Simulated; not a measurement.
System: C2H3O2, charge -1, multiplicity 1. It need not be the lowest isomer of its formula. Whether it binds its extra electron was not tested at this geometry. 
Coordinates optimised at B3LYP-D3(BJ)/def2-TZVP:
```
C
H 1 1.0921
H 1 1.0942 2 109.63
H 1 1.0946 2 109.35 3 117.00
C 1 1.5631 2 111.78 4 121.23
O 5 1.2518 1 116.14 2 -2.69
O 5 1.2527 6 129.12 1 179.75
```
Charge -1, spin multiplicity 1.

Basis-set convergence of Hartree-Fock and CCSD correlation energies (hartree) with the program. Valence correlation only, unless marked. Spin-orbit coupling is left out. No relativistic terms.

| basis | functions | E(HF) | E(corr, CCSD) |
|---|---|---|---|
| aug-cc-pVDZ | 119 | -227.27502 | -0.70513 |
| aug-cc-pVTZ | 253 | … | … |

**Question.** Fill in the missing entries.

**Answer.** 
- aug-cc-pVTZ, E(HF): -227.32914
- aug-cc-pVTZ, E(corr, CCSD): -0.83749
